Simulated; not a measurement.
Program: an electronic-structure code.

input.yaml

```yaml
crystal:
  periodic: [false, false, false]
  atoms:
    - { symbol: O, position_ang: [-0.789094, -0.710468, -0.24945] }
    - { symbol: C, position_ang: [0.246246, 0.052399, 0.229563] }
    - { symbol: F, position_ang: [-0.101296, 1.385666, 0.31689] }
    - { symbol: H, position_ang: [-0.941642, -0.484345, -1.17787] }
    - { symbol: H, position_ang: [1.150806, 0.003787, -0.409224] }
    - { symbol: H, position_ang: [0.47708, -0.311038, 1.24399] }
basis:
  gaussian: { orbitals: def2-SVP }
hamiltonian:
  xc: b3lyp
neb:
  order_check: false
  images: 5
  f_tol: 0.05
  max_iterations: 8
  initial_path: linear
  final_atoms:
    - { symbol: O, position_ang: [-0.43253167, -0.56249827, -0.83493899] }
    - { symbol: C, position_ang: [0.31044037, 0.07925373, 0.12420736] }
    - { symbol: F, position_ang: [-0.06963229, 1.39899361, 0.26482018] }
    - { symbol: H, position_ang: [-1.34288074, -0.651004, -0.51890607] }
    - { symbol: H, position_ang: [1.36143466, 0.05618441, -0.20785206] }
    - { symbol: H, position_ang: [0.21526967, -0.38492848, 1.12656858] }
  relax_end_points: true
```

Run as:

```bash
$ dft run input.yaml --threads 1 --pin off --max-ram 2048MiB --backend cpu --events-out ev --progress --plain --runs-dir out
```

Question: Does this input run?

Answer: The input was rejected before any iteration.

```
Error: invalid value for `basis.gaussian`: such a run doesn't read neb.relax_end_points; remove what it names
```

The B3LYP/def2-SVP path search behind this (6 atoms in its input) lasted 0.02 s of wall time on one thread of Arm Neoverse V2. The host was shared, and the program was a development build.
